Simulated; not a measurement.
We consider antifluorite Na₂Se, described by LDA (PAW).

Numerical settings: plane-wave cutoff 520 eV, 10×10×10 k mesh, Fermi–Dirac smearing 0.01 eV, scalar-relativistic PAW data made under PBE.

Cell (relaxed at this level):

```
Na2Se
1.0
    0.00000     3.32206     3.32206
    3.32206     0.00000     3.32206
    3.32206     3.32206     0.00000
Na Se
2 1
Direct
  0.25000   0.25000   0.25000
  0.75000   0.75000   0.75000
  0.00000   0.00000   0.00000
```

Question: Give the computed band gap and bulk modulus.

Answer: 
band gap: 2.04 eV (on the SCF k mesh)
bulk modulus: 28.8 GPa

Note: the bulk modulus is −V dP/dV from two relaxed cells at ±2 % in volume; the volume lies 7 % below that of the published cell.

Spin–orbit coupling is not included.

Static lattice: no zero-point or thermal effects.
